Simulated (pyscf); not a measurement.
Thermochemistry of product channels of Cl–SiH₂–SiH₂–Cl (SMILES Cl[SiH2][SiH2]Cl) on the singlet surface, in kcal/mol, from ωB97M-D3(BJ)/def2-TZVP energies (ideal gas, 1 atm, RRHO with modes under 100 cm⁻¹ raised to 100, one conformer, R ln 2 for chiral ones without a mode under 150 cm⁻¹). Structures and frequencies: ωB97X-D3(BJ)/def2-SVP in PySCF.

| products | ΔE | ΔH(298 K) | ΔG(600 K) | ΔG(1200 K) |
|---|---|---|---|---|
| Cl–Si:–SiH₂–Cl (SMILES Cl[Si][SiH2]Cl) [singlet] + H₂ (SMILES [H][H]) | +48.7 | +45.7 | +26.8 | +7.4 |
| :HSi–Cl (SMILES [SiH]Cl) [singlet] + H₃Si–Cl (SMILES [SiH3]Cl) | +42.5 | +40.4 | +17.7 | -3.4 |

The channel to :HSi–Cl [singlet] + H₃Si–Cl turns favourable between 298 and 1200 K (ΔG from +29.0 kcal/mol to -3.4 kcal/mol).

These are energies of the channels, which say nothing of barriers.
